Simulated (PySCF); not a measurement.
C₃H₅ (SMILES C=[C]C), doublet, geometry from GFN2-xTB. Base run: PySCF with SVWN5/def2-SVP.

Geometry (Å):
```xyz
8

C      1.3135     0.2562    -0.0219
C      0.0259     0.3741    -0.0102
H      1.8379    -0.7039    -0.0025
H      1.9705     1.1134    -0.0522
C     -1.2064    -0.3989     0.0245
H     -1.0084    -1.4784     0.0508
H     -1.7890    -0.1365     0.9082
H     -1.8093    -0.1833    -0.8583
```
Charge 0, spin multiplicity 2.
Orbitals are unrestricted.
All else is at PySCF's defaults.
Base energy -116.01414 Eh.

The base run was repeated with changes; each row names its change, and settings that it needs were set with it.

```json
[
 {"change": "base", "ΔE vs base (kcal/mol)": "0.000", "<S^2>": "0.756", "SCF cycles": "11", "dipole (D)": "0.96"},
 {"change": "charge = 0; multiplicity = 6", "ΔE vs base (kcal/mol)": "357.5", "<S^2>": "8.754", "SCF cycles": "14", "dipole (D)": "1.13"},
 {"change": "charge = 0; multiplicity = 4", "ΔE vs base (kcal/mol)": "115.6", "<S^2>": "3.754", "SCF cycles": "10", "dipole (D)": "0.73"},
 {"change": "charge = -1; multiplicity = 1", "ΔE vs base (kcal/mol)": "14.20", "<S^2>": "0.000", "SCF cycles": "11", "dipole (D)": "-"},
 {"change": "charge = 1; multiplicity = 3", "ΔE vs base (kcal/mol)": "231.9", "<S^2>": "2.002", "SCF cycles": "10", "dipole (D)": "-"},
 {"change": "charge = 2; multiplicity = 2", "ΔE vs base (kcal/mol)": "598.2", "<S^2>": "0.751", "SCF cycles": "11", "dipole (D)": "-"},
 {"change": "charge = 2; multiplicity = 2; reference = restricted open-shell", "ΔE vs base (kcal/mol)": "598.4", "<S^2>": "0.750", "SCF cycles": "12", "dipole (D)": "-"},
 {"change": "reference = restricted open-shell", "ΔE vs base (kcal/mol)": "0.564", "<S^2>": "0.750", "SCF cycles": "10", "dipole (D)": "0.97"},
 {"change": "charge = 1; multiplicity = 1", "ΔE vs base (kcal/mol)": "190.3", "<S^2>": "0.000", "SCF cycles": "10", "dipole (D)": "-"}
]
```

Open shells are given as the SCF converged; they aren't shown to be the lowest states, and a large step between rows can be another state.

All states are at the same geometry, so the differences are vertical. Another spin state of an ion may lie lower. Anions depend strongly on diffuse functions, and one that lies above the neutral species isn't bound at this level. A row whose <S^2> is well above S(S+1) is a mixture of spin states.
